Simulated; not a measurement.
Geometry (Å), basis cc-pVTZ:
```xyz
9

C     -0.01250    -0.16830     1.14391
N      0.06211     0.65090     0.00292
C     -0.01858    -0.15746    -1.14537
H      0.80260    -0.95701     1.22955
H      0.04683     0.42338     2.07234
H     -0.96149    -0.78872     1.23503
H      0.79604    -0.94531    -1.24279
H      0.03584     0.44298    -2.06846
H     -0.96806    -0.77701    -1.23731
```

Output of a run of the program:

```
WARN dft: RAYON_NUM_THREADS=4 ignored (pool sized by the plan → 4); use --threads N
Functional definition: PBE
integrals: 0.22 GiB planned
989 factors; integrals over basis functions are off by at most 8.9e-4 eV
mean field: 0.79 GiB planned
mean field evaluation 1: about -3651.7056 eV, gradient 4.4e1 eV
mean field evaluation 2: about -3651.7014 eV, gradient 4.4e1 eV
mean field evaluation 4: about -3655.0272 eV, gradient 2.8e1 eV
mean field evaluation 8: about -3656.6628 eV, gradient 4.4e-1 eV
mean field evaluation 16: about -3656.6625 eV, gradient 7.2e-5 eV
mean field evaluation 32: about -3597.5669 eV, gradient 9.7e1 eV
mean field -3656.66251243 eV, -134.3798687570 hartree, gradient 1.1e-6 eV, S^2 0.000000; 0 other end points of the search recorded, 0 dependent functions left out
3 core orbitals not correlated
reference -3635.05748277 eV, -133.5858985614 hartree; 10, 10 occupied and 161, 161 virtual orbitals, 989 factors
Total energy: -3661.79372115 eV, -134.5684371993 hartree
```

**Question.** Write an input that produces this run.

**Answer.** Several could match; the one computed here: 
Input:
```yaml
crystal:
  periodic: [false, false, false]
  atoms:
    - {symbol: C, position_ang: [-0.01250278, -0.16829834, 1.14391076]}
    - {symbol: N, position_ang: [0.06210633, 0.65089648, 0.00291556]}
    - {symbol: C, position_ang: [-0.01858037, -0.15746407, -1.14536995]}
    - {symbol: H, position_ang: [0.80260144, -0.95701479, 1.22954715]}
    - {symbol: H, position_ang: [0.04682900, 0.42338074, 2.07234418]}
    - {symbol: H, position_ang: [-0.96149308, -0.78871542, 1.23502697]}
    - {symbol: H, position_ang: [0.79603786, -0.94531417, -1.24279419]}
    - {symbol: H, position_ang: [0.03583597, 0.44297756, -2.06846351]}
    - {symbol: H, position_ang: [-0.96805666, -0.77701480, -1.23731438]}
basis:
  gaussian:
    orbitals: cc-pVTZ
hamiltonian:
  xc: pbe
total_charge: -1
magnetization: {spin_polarized: false}
correlation: {method: rpa, electrons: outside_noble_gas}
```
